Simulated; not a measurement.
C3H6FN can be A, `CCC(=N)F`, or B, `CC(=N)CF`.

Gas-phase electronic energies from the program, PBE0-D4/def2-TZVP geometries. CBS: MP2 limit from def2 TZ/QZ plus the TZ coupled-cluster correction, frozen cores. DFT in def2-TZVPP. B3LYP here is the variant with VWN-RPA as its local correlation; programs differ in this. Each species was taken in one conformer, which may not be the lowest.

**Question.** Which isomer does CCSD(T)/CBS put lower? Give the gap. (An estimate is asked.)

**Answer.** The calculation gave: A, by 39.7 kJ/mol.

**Question.** Give E(B) − E(A) in kJ/mol with PBE-D4, CCSD/def2-TZVPP, B3LYP, MP2/def2-TZVPP, CCSD(T)/def2-TZVPP, r2SCAN-D4, PBE0-D4. (Best estimate.)

**Answer.** Computed: PBE-D4 44.7, CCSD/def2-TZVPP 40.4, B3LYP 42.0, MP2/def2-TZVPP 44.3, CCSD(T)/def2-TZVPP 41.2, r2SCAN-D4 46.1, PBE0-D4 43.7. None reverses the order clearly.

**Question.** Does the order hold for the free energy at 298.15 K (harmonic terms from PBE0-D4)? (An estimate is asked.)

**Answer.** Computed: Yes: G(B) − G(A) = +38.9 kJ/mol, for one conformer each.

Largest T1 diagnostic: 0.012.

At CCSD(T), def2-SVP lies +7.1 kJ/mol from the extrapolated value and def2-TZVPP +1.5 kJ/mol. Leaving LDA and LC-ωPBE aside and taking each functional with its dispersion term where it has one, the values, not all of them listed here, spread over 6.1 kJ/mol, from BHLYP-D4 to r2SCAN-D4.

Wall times of runs on species here (11 atoms): PBE-D4/def2-TZVPP single point (2 runs), 1.9 to 2 s each; BHLYP-D4/def2-TZVPP single point (2 runs), 2.3 to 3.7 s each; CCSD(T)/def2-SVP single point (2 runs), 4.6 to 7.5 s each; PBE0-D4/def2-TZVP vibrational analysis (2 runs), 2 to 3.1 min each. They ran on 4 threads of Arm Neoverse V1 or Arm Neoverse V2 (where recorded). Some hosts were shared, and the program was a development build.
